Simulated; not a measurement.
A run for the program: R-B97M-V/def2-TZVPPD on C2H4 (SMILES C=C). Files ending in .json are basis or fitting sets from the Basis Set Exchange.

Input:
```yaml
crystal:
  periodic: [false, false, false]
  atoms:
    - {symbol: C, position_ang: [-0.44378606, 0.26334721, 0.86129778]}
    - {symbol: C, position_ang: [0.71425943, -0.14896037, 0.36590407]}
    - {symbol: H, position_ang: [-0.82173161, -0.10254413, 1.80829003]}
    - {symbol: H, position_ang: [-1.05551818, 0.98643933, 0.33427706]}
    - {symbol: H, position_ang: [1.09652573, 0.21700552, -0.57961663]}
    - {symbol: H, position_ang: [1.32753172, -0.87556928, 0.88562476]}
basis:
  gaussian:
    orbitals: def2-TZVPPD.json
hamiltonian:
  xc: {name: B97M-V}
scf: {lower_state_search: off}
```

The head of its log:

```
WARN dft: RAYON_NUM_THREADS=1 ignored (pool sized by the plan → 1); use --threads N
Functional definition: B97M-V
these checks for a lower state are left out or cut short: stability, starts, cluster_reference, orbital_swaps, neighbouring_geometries, increment
integrals: 0.03 GiB planned
584 factors; their error is unknown
mean field: 0.44 GiB planned
mean field evaluation 1: about -2133.4895 eV, gradient 4.8e1 eV
mean field evaluation 2: about -2129.2568 eV, gradient 6.1e1 eV
```

Question: Give the final energy of this run.

Answer: -78.6173 hartree.
